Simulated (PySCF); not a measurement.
Screening by computed properties: pick the candidate that meets the target.

Each SMILES stands for a single optimised conformer of the isolated species, non-relativistic unless stated. Electronic properties by PySCF.

The conformers computed, where there is a choice (atom-mapped SMILES and torsion angles):
- `[F:1][CH2:2][CH:3]=[S:4]`: F1–C2–C3–S4 171°
- `[H]/[C:1]=[CH:2]/[B:3]([F:4])[F:5]`: C1–C2–B3–F4 3°

Question: Wanted: dipole moment above 1.7 D (PBE0-D3(BJ)/def2-SVP) and smallest rotational constant below 2 GHz (PBE0-D3(BJ)/def2-SVP), at PBE0-D3(BJ)/def2-SVP geometries. Which candidate meets both?
A. `[H]/[C]=C/B(F)F` (C2H2BF2) [radical]
B. `F[P]` (PF) [triplet]
C. `[H]/N=C/C#CC#N` (C4H2N2)
D. `FCC=S` (C2H3FS)

Answer: C. Computed values:
| species | dipole moment | smallest rotational constant |
| --- | --- | --- |
| FCC=S (C2H3FS) | 0.79 D | 2.424 GHz |
| F[P] (PF) [triplet] | 1.10 D | 16.394 GHz |
| [H]/[C]=C/B(F)F (C2H2BF2) [radical] | 2.21 D | 2.826 GHz |
| [H]/N=C/C#CC#N (C4H2N2) | 4.73 D | 1.315 GHz |

Timing: 4 timed runs behind this (PBE0-D3(BJ)/def2-SVP geometry optimisation; inputs of 2 to 8 atoms) took 2 to 33 s of wall time each, on one thread of Arm Neoverse V1 or Intel Xeon at 2.8 GHz (where recorded). Some hosts were shared with other jobs, which can slow a run.
